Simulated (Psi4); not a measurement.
# C3H3N (Z-propargylimine) at CAM-B3LYP/def2-SVP (sweep point 5)

What is the vertical ionisation energy of C3H3N (Z-propargylimine) at CAM-B3LYP/def2-SVP (sweep point 5)? Input form: a Python script.

The calculation is run with Psi4 1.11.

4 further runs of the same task are left out: 4 set aside as unsound or not needed.

## 1. The molecule

The species is C3H3N (7 atoms), meant as a singlet with charge 0. As SMILES, `[H]/N=C\C#C`. The shape is that of a PBE0-D4/def2-TZVP optimisation.

Bond lengths: N2–C3 1.269 Å, C3–C4 1.430 Å, C4–C5 1.202 Å, H1–N2 1.021 Å, C3–H6 1.092 Å, C5–H7 1.065 Å. Angles: N2–C3–C4 126.0°, C3–C4–C5 179.5°, N2–C3–H6 118.1°, C4–C3–H6 115.9°, H1–N2–C3 110.5°, C4–C5–H7 179.6°.

## 2. The energy at CAM-B3LYP/def2-SVP (sweep point 5)

Contents of c3h3n.py:

```python
import psi4

psi4.set_memory(1600000000)
psi4.set_num_threads(1)
psi4.core.set_output_file('run.log', False)

m = psi4.geometry("""
0 1
H      0.08122043    -3.63135441     0.52305729
N      1.08067768    -2.67373570     1.86789979
C      0.98343237    -0.31237173     1.46317714
C     -0.32248176     0.90003876    -0.56884536
C     -1.41421434     1.93681810    -2.27022248
H      1.97754170     0.93934506     2.76774957
H     -2.38615718     2.84125992    -3.78279706
units au
symmetry c1
""")

psi4.set_options({
    'basis': 'def2-SVP',
    'puream': True,
    'scf_type': 'pk',
    'dft_radial_points': 75,
    'dft_spherical_points': 302,
})

e = psi4.energy('CAM-B3LYP', molecule=m)
print(f'CAM-B3LYP energy: {e:.10f} Eh')
for k, v in sorted(psi4.core.scalar_variables().items()):
    print(f'{k:45s} {v:18.10f}')
```

Run with:

```console
$ python c3h3n.py
```

run.log:

```text
[...]
  Running in c1 symmetry.
[...]
  Nuclear repulsion =   90.646063328634895
[...]
  Multiplicity = 1
[...]
  Nalpha       = 14
  Nbeta        = 14
[...]
    Number of basis functions: 71
[...]
   @RKS iter   1:  -170.39077074842118   -6.21514e-01   7.77198e-03 ADIIS/DIIS
[...]
   @RKS iter   9:  -170.55191461861264   -2.34630e-08   5.96286e-07 DIIS
[...]
    Orbital Energies [Eh]
    ---------------------
    Doubly Occupied:
       1A    -14.403599     2A    -10.331467     3A    -10.285700
       4A    -10.280359     5A     -0.996696     6A     -0.847492
       7A     -0.730829     8A     -0.632376     9A     -0.591183
      10A     -0.522735    11A     -0.445065    12A     -0.369677
      13A     -0.346808    14A     -0.344521
[...]
  @RKS Final Energy:  -170.55191461861264
   => Energetics <=
    Nuclear Repulsion Energy =             90.6460633286348951
    One-Electron Energy =                -408.1730334556214075
    Two-Electron Energy =                 164.4882562029884809
    DFT Exchange-Correlation Energy =     -17.5132006946146319
    Empirical Dispersion Energy =           0.0000000000000000
    VV10 Nonlocal Energy =                  0.0000000000000000
    Total Energy =                       -170.5519146186126420
[...]
 Multipole Moments:
 ------------------------------------------------------------------------------------
     Multipole            Electronic (a.u.)      Nuclear  (a.u.)        Total (a.u.)
 ------------------------------------------------------------------------------------
 L = 1.  Multiply by 2.5417464519 to convert [e a0] to [Debye]
 Dipole X            :         -0.0607859           -0.3256763           -0.3864622
 Dipole Y            :          0.1864010            0.2743082            0.4607092
 Dipole Z            :         -0.1092166           -0.5034779           -0.6126945
 Magnitude           :                                                    0.8584873
[...]
```

Standard output:

```text
CAM-B3LYP energy: -170.5519146186 Eh
CURRENT ENERGY                                   -170.5519146186
CURRENT REFERENCE ENERGY                         -170.5519146186
DD SOLVATION ENERGY                                 0.0000000000
DFT FUNCTIONAL TOTAL ENERGY                      -170.5519146186
DFT TOTAL ENERGY                                 -170.5519146186
DFT VV10 ENERGY                                     0.0000000000
DFT XC ENERGY                                     -17.5132006946
GRID ELECTRONS ALPHA                               13.9999997687
GRID ELECTRONS BETA                                13.9999997687
GRID ELECTRONS TOTAL                               27.9999995373
NUCLEAR REPULSION ENERGY                           90.6460633286
ONE-ELECTRON ENERGY                              -408.1730334556
PCM POLARIZATION ENERGY                             0.0000000000
PE ENERGY                                           0.0000000000
SCF ITERATION ENERGY                             -170.5519146186
SCF ITERATIONS                                      9.0000000000
SCF TOTAL ENERGY                                 -170.5519146186
TWO-ELECTRON ENERGY                               164.4882562030
XC GRID RADIAL POINTS                              75.0000000000
XC GRID SPHERICAL POINTS                          302.0000000000
XC GRID TOTAL POINTS                           150778.0000000000
```

It took 7.8 s on 1 thread of Intel Xeon at 2.70GHz, shared host; peak memory 0.54 GiB.

## 3. The doublet cation

Contents of c3h3n.py:

```python
import psi4

psi4.set_memory(1600000000)
psi4.set_num_threads(1)
psi4.core.set_output_file('output.dat', False)

m = psi4.geometry("""
1 2
H      0.08122043    -3.63135441     0.52305729
N      1.08067768    -2.67373570     1.86789979
C      0.98343237    -0.31237173     1.46317714
C     -0.32248176     0.90003876    -0.56884536
C     -1.41421434     1.93681810    -2.27022248
H      1.97754170     0.93934506     2.76774957
H     -2.38615718     2.84125992    -3.78279706
units au
symmetry c1
""")

psi4.set_options({
    'basis': 'def2-SVP',
    'reference': 'uks',
    'puream': True,
    'scf_type': 'pk',
    'dft_radial_points': 75,
    'dft_spherical_points': 302,
    'maxiter': 100,
})

E, wfn = psi4.energy('cam-b3lyp', return_wfn=True)
print(f'total energy {E:.8f} hartree = {E * 27.211386:.5f} eV')
```

Run with:

```console
$ python c3h3n.py
```

output.dat:

```text
[...]
  Running in c1 symmetry.
[...]
  Nuclear repulsion =   90.646063328634895
[...]
  Multiplicity = 2
[...]
  Nalpha       = 14
  Nbeta        = 13
[...]
    Number of basis functions: 71
[...]
   @UKS iter   1:  -170.07446954628313   -3.05213e-01   5.30394e-03 DIIS/ADIIS
[...]
   @UKS iter  13:  -170.16846516151836   -4.59652e-08   6.29814e-07 DIIS
[...]
   @S^2 Observed:                7.657949255E-01
[...]
    Orbital Energies [Eh]
    ---------------------
    Alpha Occupied:
       1A    -14.779401     2A    -10.629772     3A    -10.530436
       4A    -10.517593     5A     -1.326860     6A     -1.092637
       7A     -1.003582     8A     -0.925382     9A     -0.835481
      10A     -0.817984    11A     -0.741798    12A     -0.722913
      13A     -0.597649    14A     -0.596386
    Alpha Virtual:
      15A     -0.279346    16A     -0.156107    17A     -0.098925
      18A     -0.070830    19A     -0.052912    20A     -0.029477
      21A      0.067963    22A      0.094797    23A      0.113849
      24A      0.164571    25A      0.278095    26A      0.292970
[...]
  @UKS Final Energy:  -170.16846516151836
   => Energetics <=
    Nuclear Repulsion Energy =             90.6460633286348951
    One-Electron Energy =                -400.4663231139996356
    Two-Electron Energy =                 156.9436669650523584
    DFT Exchange-Correlation Energy =     -17.2918723412059911
    Empirical Dispersion Energy =           0.0000000000000000
    VV10 Nonlocal Energy =                  0.0000000000000000
    Total Energy =                       -170.1684651615183554
[...]
 Multipole Moments:
 ------------------------------------------------------------------------------------
     Multipole            Electronic (a.u.)      Nuclear  (a.u.)        Total (a.u.)
 ------------------------------------------------------------------------------------
 L = 1.  Multiply by 2.5417464519 to convert [e a0] to [Debye]
 Dipole X            :          0.3204105           -0.3256763           -0.0052658
 Dipole Y            :         -0.6169971            0.2743082           -0.3426889
 Dipole Z            :          0.5341281           -0.5034779            0.0306503
 Magnitude           :                                                    0.3440971
[...]
```

The script printed:

```text
total energy -170.16846516 hartree = -4630.51979 eV
```

Wall time 15 s (1 thread of Intel Xeon at 2.70GHz, shared host); peak memory 0.54 GiB.

## 4. What came out

At CAM-B3LYP/def2-SVP (sweep point 5):

| quantity | value |
| --- | --- |
| singlet C3H3N: total energy | -170.55191 Eh |
| singlet C3H3N: dipole moment | 2.18 D |
| singlet C3H3N: HOMO energy | -9.37 eV |
| singlet C3H3N: LUMO energy | -0.12 eV |
| singlet C3H3N: HOMO–LUMO gap | 9.26 eV |
| doublet cation: total energy | -170.16847 Eh |
| doublet cation: HOMO energy (highest over α and β) | -16.05 eV |
| doublet cation: LUMO energy (lowest over α and β) | -11.43 eV |
| doublet cation: ⟨S²⟩ | 0.766 |
| vertical ionisation energy (to the doublet cation) | 10.434 eV |

What this shows: Removing an electron at fixed nuclei costs 10.43 eV (1007 kJ/mol). The negative HOMO energy of the first species, 9.37 eV, lies 1.06 eV below that difference.
